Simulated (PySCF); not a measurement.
Functional benchmark on one molecule

Molecule: butylamine (CCCCN, C$_{4}$H$_{11}$N).

Cartesian coordinates in Å; atom numbers follow the order of the lines, from 1:
```xyz
16

C     2.370   -0.215    0.050
C     0.933   -0.699   -0.051
C    -0.085    0.336    0.406
C    -1.527   -0.127    0.279
N    -2.443    0.881    0.775
H     2.628    0.056    1.086
H     3.084   -0.985   -0.280
H     2.535    0.680   -0.573
H     0.809   -1.618    0.549
H     0.713   -0.992   -1.093
H     0.098    0.616    1.457
H     0.049    1.264   -0.182
H    -1.709   -0.434   -0.775
H    -1.661   -1.042    0.884
H    -2.385    1.719    0.198
H    -3.406    0.558    0.704
```

Geometry PBE0-D3(BJ)/def2-SVP throughout; GIAO in PySCF 2.14.0 with density-fitted response routines, gas phase, one conformer, non-relativistic; equivalent atoms averaged; basis pcSseg-1.

Reference values (measured; solution, not stated per compound (mostly CDCl3 or CCl4); Pretsch, Buehlmann, Badertscher, Structure Determination of Organic Compounds, 4th ed. (2009)): δ(H13/H14) = 2.69 ppm, δ(H11/H12) = 1.43 ppm, δ(H9/H10) = 1.35 ppm, δ(H6/H7/H8) = 0.92 ppm. Computed shifts are taken against TMS, calculated as an isolated molecule at each level.

Task: How do the functionals HF, LDA, PBE, BLYP, BP86, OPBE, KT2, KT3, B97-D, B3LYP, PBE0, mPW1PW91, WP04, B97-2, BHandHLYP, CAM-B3LYP, wB97X-D, LC-wPBE perform against the reference? Times are CPU seconds on shared hosts with different chips, so compare them loosely; the GGAs took longer than the global hybrids here, which isn't the general rule, and the cause wasn't traced.

Result: 
```tsv
functional	kind	H13/H14	H11/H12	H9/H10	H6/H7/H8	mean abs. error H	core-s
HF	Hartree–Fock	2.29	1.14	0.94	1.06	0.31	8.7
LDA	LDA	2.92	1.34	1.23	1.02	0.13	23
PBE	GGA	2.84	1.30	1.21	1.03	0.13	30
BLYP	GGA	2.87	1.33	1.24	1.06	0.13	30
BP86	GGA	2.83	1.30	1.20	1.04	0.14	30
OPBE	GGA	2.74	1.26	1.18	1.00	0.12	29
KT2	GGA	2.83	1.26	1.20	1.04	0.15	31
KT3	GGA	2.77	1.26	1.20	1.04	0.13	29
B97-D	GGA	2.82	1.31	1.22	1.06	0.13	29
B3LYP	global hybrid	2.69	1.28	1.15	1.05	0.12	23
PBE0	global hybrid	2.63	1.24	1.11	1.02	0.15	11
mPW1PW91	global hybrid	2.61	1.23	1.10	1.02	0.16	23
WP04	global hybrid	2.48	1.20	1.06	0.98	0.20	11
B97-2	global hybrid	2.63	1.24	1.12	1.03	0.15	11
BHandHLYP	global hybrid	2.50	1.22	1.06	1.05	0.20	11
CAM-B3LYP	range-separated hybrid	2.61	1.27	1.10	1.04	0.15	15
wB97X-D	range-separated hybrid	2.57	1.22	1.06	1.02	0.18	14
LC-wPBE	range-separated hybrid	2.46	1.21	1.01	0.99	0.21	21
```

For $^{1}$H the closest is OPBE (0.12 ppm, with B3LYP, B97-D, KT3, PBE, BLYP, LDA, BP86, KT2, PBE0, B97-2 practically level) and the furthest HF (0.31 ppm). One molecule is a small sample, and vibrational and solvent effects are absent from the calculation.

Hardware used for the timed runs behind this: one thread of Arm Neoverse V1 (where recorded). Some machines were shared with other jobs.
